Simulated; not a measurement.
Input file for the program: R-r2SCAN/def2-TZVPPD on C3H4 (SMILES C=C=C) with ghost functions, monomers drawn apart or pushed together. Files ending in .json are basis or fitting sets from the Basis Set Exchange.

Input:
```yaml
crystal:
  periodic: [false, false, false]
  atoms:
    - {symbol: C, position_ang: [-0.11969539, -1.72576278, 3.58584226]}
    - {symbol: C, position_ang: [-0.13624255, -0.53747701, 4.11293819]}
    - {symbol: C, position_ang: [-0.15158050, 0.65478491, 4.63037442]}
    - {symbol: H, position_ang: [-1.03071160, -2.20229003, 3.24245054]}
    - {symbol: H, position_ang: [0.80573304, -2.27848261, 3.47178063]}
    - {symbol: H, position_ang: [-0.03770559, 1.53720817, 4.01079434]}
    - {symbol: H, position_ang: [-0.27847506, 0.80548754, 5.69616960]}
basis:
  gaussian:
    orbitals: def2-TZVPPD.json
    ghost_atoms:
      - {symbol: N, position_ang: [0.30354768, 1.69793685, 0.84836188]}
      - {symbol: N, position_ang: [0.31512451, 0.74417632, 0.31923992]}
hamiltonian:
  xc: {name: r2SCAN}
scf: {lower_state_search: off}
```

The log:

```
WARN dft: RAYON_NUM_THREADS=2 ignored (pool sized by the plan → 2); use --threads N
Functional definition: r2SCAN
these checks for a lower state are left out or cut short: stability, starts, cluster_reference, orbital_swaps, neighbouring_geometries, increment
integrals: 0.14 GiB planned
1112 factors; their error is unknown
mean field: 1.18 GiB planned
mean field evaluation 1: about -3165.9881 eV, gradient 5.6e1 eV
mean field evaluation 2: about -3163.9907 eV, gradient 6.0e1 eV
mean field evaluation 4: about -3173.4580 eV, gradient 6.6e0 eV
mean field evaluation 8: about -3173.5687 eV, gradient 5.2e-2 eV
mean field evaluation 16: about -3173.5428 eV, gradient 7.9e-5 eV
mean field -3173.54279151 eV, -116.6255464835 hartree, gradient 8.3e-6 eV, S^2 0.000000; 0 other end points of the search recorded, 0 dependent functions left out
reference -3173.54280305 eV, -116.6255469075 hartree; 11, 11 occupied and 242, 242 virtual orbitals, 1112 factors
Total energy: -3173.54280305 eV, -116.6255469075 hartree
Checks for a lower state left out: stability, starts, cluster_reference, orbital_swaps, neighbouring_geometries, increment
```

The run converged.

Cost: about 4 core-seconds (a rough figure).
